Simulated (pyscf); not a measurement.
PySCF, gas phase, ωB97X-D3(BJ)/def2-SVP geometries. MP2 and CC: frozen core, UHF for open shells. ΔMP2 is the change of the MP2 total energy from the triple- to the quadruple-zeta basis.

### Question
For allene (H₂C=C=CH₂) + hydrogen bromide (HBr) → H₂C=C(CH₃)–Br, an addition across a multiple bond or ene-type step (singlet surface; Br–H broken, C–H, Br–C formed), PBE/def2-TZVP gives ΔE‡ = 26.0 kcal/mol and ΔE = -31.2 kcal/mol (zero: the separated reactants). In which direction and how far do PBE0-D3(BJ)/def2-TZVP, M06-2X/def2-TZVP, CCSD(T)/def2-TZVPP + ΔMP2(QZVPP) move these?

### Answer
PBE0-D3(BJ): ΔE‡ = 28.2 kcal/mol, ΔE = -35.6 kcal/mol; M06-2X: ΔE‡ = 33.1 kcal/mol, ΔE = -33.2 kcal/mol; CCSD(T): ΔE‡ = 36.2 kcal/mol, ΔE = -33.1 kcal/mol. PBE's barrier lies under all of them, by 2.2 to 10.2 kcal/mol. Its reaction energy lies over all of them, by 1.9 to 4.5 kcal/mol. Low barriers are usual for a GGA, whose delocalisation error favours stretched bonds. On the product side the descent ends with the methyl group turned away from its stable orientation (no conformer of its own, since 2-bromopropene has only one), 2.5 kcal/mol over the lowest minimum found and 66.6 kcal/mol under the saddle at ωB97X-D3(BJ). At ωB97X-D3(BJ) the barrier from the zero used here is 32.8 kcal/mol. The same reactants have a lower exit, to HC≡C–CH₃ + HBr (barrier +28.3 kcal/mol at ωB97M-D3(BJ), against +33.4 kcal/mol here). One saddle was located; it need not be the lowest between these sides. The CCSD(T) − MP2 part came from the unnamed code, without density fitting, on the same reference. The frozen core leaves the outer d or s,p core shells of the metals and heavy elements correlated in the MP2 and CC values, and def2-TZVPP describes them poorly, which can shift differences by a few kcal/mol. Elements up to Kr have no core potential and no relativistic terms here.
